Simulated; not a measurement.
in.yaml

```yaml
crystal:
  periodic: [false, false, false]
  atoms:
    - {symbol: B, position_ang: [0.000000, 0.000000, 0.294604]}
    - {symbol: Be, position_ang: [0.000000, 0.000000, -1.518209]}
    - {symbol: H, position_ang: [0.000000, 0.000000, 1.223604]}
basis:
  gaussian: {orbitals: cc-pVDZ}
magnetization: {spin_polarized: false, initial_magnetization: 2}
correlation: {method: ccsdt, electrons: outside_noble_gas}
```

```sh
$ dft run in.yaml --threads 1 --pin off --events-out ev --progress --plain --max-ram 2393MiB
```

Output:

```
567 factors; integrals over basis functions are off by at most 2.1e-7 eV
mean field evaluation 1: about -1077.8483 eV, gradient 1.2e1 eV
mean field evaluation 2: about -1077.8676 eV, gradient 1.2e1 eV
mean field evaluation 4: about -1080.0567 eV, gradient 6.6e0 eV
mean field evaluation 8: about -1080.5814 eV, gradient 1.8e-1 eV
mean field evaluation 16: about -1078.6802 eV, gradient 8.1e0 eV
mean field evaluation 32: about -1079.2966 eV, gradient 7.7e-1 eV
mean field evaluation 64: about -1080.5818 eV, gradient 2.3e-3 eV
mean field evaluation 96: about -1080.5816 eV, gradient 1.0e-1 eV
mean field evaluation 128: about -1075.4219 eV, gradient 4.4e-2 eV
mean field evaluation 160: about -1076.1979 eV, gradient 3.9e-1 eV
mean field evaluation 192: about -1076.7086 eV, gradient 8.5e-1 eV
mean field -1080.58178625 eV, -39.7106481999 hartree, gradient 7.6e-7 eV, S^2 2.000000; 7 other end points of the search recorded, 0 dependent functions left out
mean field evaluation 224: about -1079.6234 eV, gradient 4.3e0 eV
determinant -1080.58178625 eV, -39.7106481999 hartree, with singles and doubles -1083.27658291 eV, -39.8096801508 hartree
determinant -1079.24045862 eV, -39.6613553188 hartree, with singles and doubles -1082.45099532 eV, -39.7793403665 hartree
2 core orbitals not correlated: weight in the atoms' cores, before any rotation towards them, 1.000 or more for the frozen orbitals, at most 0.000 for the correlated occupied ones
reference -1080.58178625 eV, -39.7106481999 hartree; 4, 2 occupied and 27, 29 virtual orbitals, 567 factors
second order -2.01926131 eV of doubles, -0.04334702 eV of singles
cycle   1  -2.50809881 eV  change   -4.4e-1 eV  update   5.8e-2
cycle   2  -2.75474913 eV  change   -2.5e-1 eV  update   2.8e-2
cycle   3  -2.77557765 eV  change   -2.1e-2 eV  update   1.1e-2
cycle   4  -2.78082172 eV  change   -5.2e-3 eV  update   4.3e-3
cycle   5  -2.77984572 eV  change    9.8e-4 eV  update   1.8e-3
cycle   6  -2.77964066 eV  change    2.1e-4 eV  update   7.3e-4
cycle   7  -2.78010200 eV  change   -4.6e-4 eV  update   3.6e-4
cycle   8  -2.78018461 eV  change   -8.3e-5 eV  update   1.8e-4
cycle   9  -2.78007013 eV  change    1.1e-4 eV  update   1.0e-4
cycle  10  -2.78005567 eV  change    1.4e-5 eV  update   5.0e-5
cycle  11  -2.78009335 eV  change   -3.8e-5 eV  update   2.3e-5
cycle  12  -2.78009371 eV  change   -3.6e-7 eV  update   1.0e-5
cycle  13  -2.78009348 eV  change    2.3e-7 eV  update   5.6e-6
cycle  14  -2.78008909 eV  change    4.4e-6 eV  update   2.7e-6
cycle  15  -2.78008844 eV  change    6.5e-7 eV  update   1.1e-6
cycle  16  -2.78008858 eV  change   -1.3e-7 eV  update   4.2e-7
Total energy: -1083.36187482 eV, -39.8128145707 hartree
```

Ran on 1 thread of Arm Neoverse V2, shared host: 2 s wall, 0.15 GiB peak host memory.
